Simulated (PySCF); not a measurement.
## $^{19}$F chemical shifts

Level of theory: PBE0/pcSseg-1 with gauge-including orbitals, GFN2-xTB geometry, in PySCF (non-relativistic, one conformer, gas phase, one averaged value for each set of equivalent atoms).

Shieldings were converted by a linear fit to measured shifts: $^{19}$F: δ = 146.13 − 0.903σ +14.6 on sp3 carbon (rms 6.0 ppm, 223 shifts, 7.0 ppm with the 5 outliers that the fit left out vs CFCl3, solution or neat liquid). A few per cent of atoms miss by over 2 rms, more outside the fitted compound classes.

Problem. Give the $^{19}$F shifts of `FCC(F)F`.

Solution. 
```json
{"compound": "[F:1][CH2:2][CH:3]([F:4])[F:5]", "environment": "F4/5: fluorine of a CF2 group (×2)", "δ (ppm)": "-120.2"}
{"compound": "[F:1][CH2:2][CH:3]([F:4])[F:5]", "environment": "F1: fluorine on an sp3 carbon", "δ (ppm)": "-229.6"}
```

Problem. Order these by $^{19}$F shift, lowest first.
A. CC[P@](C)(=O)C(F)(F)F
B. FC(F)(F)c1ccnnn1
C. O=C(F)C(=O)F
D. CO[C@@H](C(=O)Cl)[C@@H](C)F

Solution. D (-177.5 ppm, fluorine on an sp3 carbon), A (-81.2 ppm, fluorine of a CF3 group), B (-66.9 ppm, fluorine of a CF3 group), C (26.2 ppm, fluorine bonded to C).

Run times: 5 timed runs behind this (PBE0/pcSseg-1 NMR shielding; inputs of 6 to 17 atoms) took 6.2 s to 2 min of wall time each (median 88 s), on one thread (processor not recorded).
